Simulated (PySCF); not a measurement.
Cartesian coordinates in Å; atom numbers follow the order of the lines, from 1:
```xyz
15

C    -0.7285   -1.2961    0.0924
C    -0.0677    0.0565   -0.1898
C    -1.1183    1.1305   -0.4514
C     0.7697    0.4315    1.0294
N     2.0197   -0.0939    1.0232
O     0.3667    1.1080    1.9465
H    -1.3772   -1.2155    0.9614
H    -1.3284   -1.6042   -0.7610
H     0.0171   -2.0645    0.2880
H     0.5901   -0.0388   -1.0606
H    -1.8041    0.8121   -1.2328
H    -0.6446    2.0606   -0.7563
H    -1.6788    1.3192    0.4605
H     2.6179    0.0683    1.8163
H     2.3619   -0.6659    0.2727
```

- GFN2-xTB geometry
- shieldings: GIAO PBE0/pcSseg-1
- program: PySCF 2.14
- relativity neglected, isolated molecule, equivalent nuclei averaged, a single conformation

**Question.** List the cross peaks expected in HSQC, COSY and HMBC spectra.

**Answer.** 

HSQC (one-bond C–H):
```
                         δH            δC
                 1.98 (H10)     38.0 (C2)
1.17 (H7/H8/H9/H11/H12/H13)  21.9 (C1/C3)
```

COSY cross peaks (H two or three bonds apart, from the bond graph; peaks can be absent where the dihedral angle is near 90°):
```
        δH                           δH
4.70 (H15)                   4.46 (H14)
1.98 (H10)  1.17 (H7/H8/H9/H11/H12/H13)
```

HMBC (two and three bonds, from the bond graph):
```
                         δH                                   δC
                 4.70 (H15)                177.4 (C4), 38.0 (C2)
                 4.46 (H14)                177.4 (C4), 38.0 (C2)
                 1.98 (H10)             177.4 (C4), 21.9 (C1/C3)
1.17 (H7/H8/H9/H11/H12/H13)  177.4 (C4), 38.0 (C2), 21.9 (C1/C3)
```

Chemical shifts δ = σref − σ; ¹H (σref 31.72), ¹³C (σref 186.93) against TMS, all at this level.

OH/NH shifts are gas-phase values; hydrogen bonding in solution moves them, usually downfield. Rotation about the amide-type C–N bond is slow at room temperature, so the two groups on nitrogen are listed apart. Shifts are as computed. Against solution values, carbons near 30 ppm lie about +3 ppm off and those near 130 ppm about +5 ppm. Of 1211 compounds with measured shifts, 218 miss one by over three times the rms of a fit or turn the order of signals round; such compounds aren't used in these exercises. The C=O carbon of an acid or of an amide with N–H lies up to 10 ppm further downfield in solution, through hydrogen bonding that the calculation lacks.

Time and hardware: the PBE0/pcSseg-1 NMR shielding run behind this (15 atoms in its input) took 17 s on one thread (processor not recorded).
